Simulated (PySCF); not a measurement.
# BH2Cl (SMILES BCl) at NEVPT2(12,10)/STO-6G

What is the vertical singlet–triplet gap of BH2Cl at NEVPT2(12,10)/STO-6G? The job is set up through a Python script.

The results are computed with PySCF 2.14.0.

8 further runs of the same task are left out: 8 set aside as unsound or not needed.

## 1. The structure to begin with

BH2Cl has 4 atoms, charge 0, and is taken as a singlet. SMILES: `BCl`. Geometry: relaxed at PBE0-D4/def2-TZVP.

Bond lengths: B1–Cl2 1.733 Å, B1–H3 1.190 Å, B1–H4 1.190 Å. Angles: Cl2–B1–H3 118.1°, Cl2–B1–H4 118.1°, H3–B1–H4 123.7°.

## 2. A single-point energy at NEVPT2(12,10)/STO-6G

Contents of run.py:

```python
import numpy
from pyscf import gto, scf, mp, mcscf, mrpt

molecule = gto.M(
    atom='''
B     -0.220531     0.041007    -0.142296
Cl     2.579476    -0.747009     1.362870
H     -2.090415    -1.057302     0.454290
H     -0.163650     1.649353    -1.713226
''',
    max_memory=1860,
    spin=0,
    unit='bohr',
    verbose=4,
    basis='sto-6g',
)

myscf = scf.RHF(molecule)
myscf.conv_tol = 1e-10
myscf.kernel()
if not myscf.converged:
    myscf = myscf.newton().run(myscf.mo_coeff, myscf.mo_occ)

pt = mp.MP2(scf.addons.convert_to_uhf(myscf)).run()
noons, natorbs = mcscf.addons.make_natural_orbitals(pt)
print('natural occupations', numpy.round(noons[:40], 4))
cas = mcscf.CASSCF(myscf, 10, 12)
cas.fix_spin_(ss=0.0)
cas.natorb = True
cas.kernel(natorbs)
e_pt2 = mrpt.NEVPT(cas).kernel()
e_final = cas.e_tot + e_pt2
print(f'total energy: {e_final:.8f} hartree')
```

Run with:

```
$ OMP_NUM_THREADS=1 python run.py
```

Log:

```text
PySCF version 2.14.0

[INPUT] num. atoms = 4
[INPUT] num. electrons = 24
[INPUT] charge = 0
[INPUT] spin (= nelec alpha-beta = 2S) = 0
[INPUT] symmetry False subgroup None
[INPUT] Mole.unit = bohr
[INPUT] Symbol           X                Y                Z      unit          X                Y                Z       unit  Magmom
[INPUT]  1 B     -0.116699979501   0.021699969888  -0.075299800405 AA   -0.220531000000   0.041007000000  -0.142296000000 Bohr   0.0
[INPUT]  2 Cl     1.364999915315  -0.395300139152   0.721199745447 AA    2.579476000000  -0.747009000000   1.362870000000 Bohr   0.0
[INPUT]  3 H     -1.106199979365  -0.559500123460   0.240399915149 AA   -2.090415000000  -1.057302000000   0.454290000000 Bohr   0.0
[INPUT]  4 H     -0.086599850567   0.872800020363  -0.906600156356 AA   -0.163650000000   1.649353000000  -1.713226000000 Bohr   0.0

[... 42 lines left out ...]
converged SCF energy = -483.791962605153
[... 32 lines left out ...]
sorting_mo_energy = False
[... 22 lines left out ...]
1-step CASSCF converged in   4 macro ( 18 JK   6 micro) steps
[... 3 lines left out ...]
Natural orbital (expansion on meta-Lowdin AOs) in CAS space
[... 28 lines left out ...]
CASSCF energy = -483.853637750041
[... 7 lines left out ...]
Natural orbital (expansion on meta-Lowdin AOs) in CAS space
[... 36 lines left out ...]
Nevpt2 Energy = -0.000561902693223
total energy: -483.85419965 hartree
```

Wall time 26 s (1 thread of Arm Neoverse V1, shared host); peak memory 0.17 GiB.

## 3. The triplet

Contents of geometry.xyz:

```xyz
4
BClH2
B     -0.116700     0.021700    -0.075300
Cl     1.365000    -0.395300     0.721200
H     -1.106200    -0.559500     0.240400
H     -0.086600     0.872800    -0.906600
```

Contents of job.py:

```python
import numpy
from pyscf import gto, scf, mp, mcscf, mrpt

mol = gto.M(
    atom='geometry.xyz',
    verbose=4,
    charge=0,
    spin=2,
    basis='sto-6g',
    max_memory=1860,
)

calc0 = scf.ROHF(mol)
calc0.conv_tol = 1e-10
calc0.kernel()
if not calc0.converged:
    calc0 = calc0.newton().run(calc0.mo_coeff, calc0.mo_occ)

pt = mp.MP2(scf.addons.convert_to_uhf(calc0)).run()
noons, natorbs = mcscf.addons.make_natural_orbitals(pt)
print('natural occupations', numpy.round(noons[:40], 4))
cas = mcscf.CASSCF(calc0, 10, 12)
cas.fix_spin_(ss=2.0)
cas.natorb = True
cas.kernel(natorbs)
e_pt2 = mrpt.NEVPT(cas).kernel()
e_final = cas.e_tot + e_pt2
print(f'total energy: {e_final:.8f} hartree')
```

Run with:

```
$ OMP_NUM_THREADS=1 python job.py
```

Log:

```text
PySCF version 2.14.0

[INPUT] num. atoms = 4
[INPUT] num. electrons = 24
[INPUT] charge = 0
[INPUT] spin (= nelec alpha-beta = 2S) = 2
[INPUT] symmetry False subgroup None
[INPUT] Mole.unit = angstrom
[INPUT] Symbol           X                Y                Z      unit          X                Y                Z       unit  Magmom
[INPUT]  1 B     -0.116700000000   0.021700000000  -0.075300000000 AA   -0.220531038737   0.041007056903  -0.142296377180 Bohr   0.0
[INPUT]  2 Cl     1.365000000000  -0.395300000000   0.721200000000 AA    2.579476160031  -0.747008737041   1.362870481036 Bohr   0.0
[INPUT]  3 H     -1.106200000000  -0.559500000000   0.240400000000 AA   -2.090415038994  -1.057301766694   0.454290160345 Bohr   0.0
[INPUT]  4 H     -0.086600000000   0.872800000000  -0.906600000000 AA   -0.163650282387   1.649352961520  -1.713225704531 Bohr   0.0

[... 48 lines left out ...]
converged SCF energy = -483.563655889509
[... 32 lines left out ...]
sorting_mo_energy = False
[... 28 lines left out ...]
1-step CASSCF converged in   7 macro ( 45 JK  13 micro) steps
[... 3 lines left out ...]
Natural orbital (expansion on meta-Lowdin AOs) in CAS space
[... 24 lines left out ...]
CASSCF energy = -483.628127858200
[... 7 lines left out ...]
Natural orbital (expansion on meta-Lowdin AOs) in CAS space
[... 32 lines left out ...]
Nevpt2 Energy = -0.000651752648854
total energy: -483.62877961 hartree
```

Wall time 21 s (1 thread of Arm Neoverse V1, shared host); peak memory 0.17 GiB.

## 4. Summary of results

Level: NEVPT2(12,10)/STO-6G.

| quantity | value |
| --- | --- |
| singlet: total energy | -483.85420 Eh |
| singlet: dipole moment (Hartree–Fock density) | 1.51 D |
| singlet: HOMO energy (Hartree–Fock orbitals) | -10.69 eV |
| singlet: LUMO energy (Hartree–Fock orbitals) | 5.48 eV |
| singlet: HOMO–LUMO gap (Hartree–Fock orbitals) | 16.17 eV |
| triplet: total energy | -483.62878 Eh |
| triplet: dipole moment (Hartree–Fock density) | 1.37 D |
| vertical energy of the triplet above the singlet | 6.134 eV |

**Reading.** At this shape the triplet lies 6.13 eV (592 kJ/mol) above the singlet. In a minimal basis such a difference can be off by several eV, whatever the method.
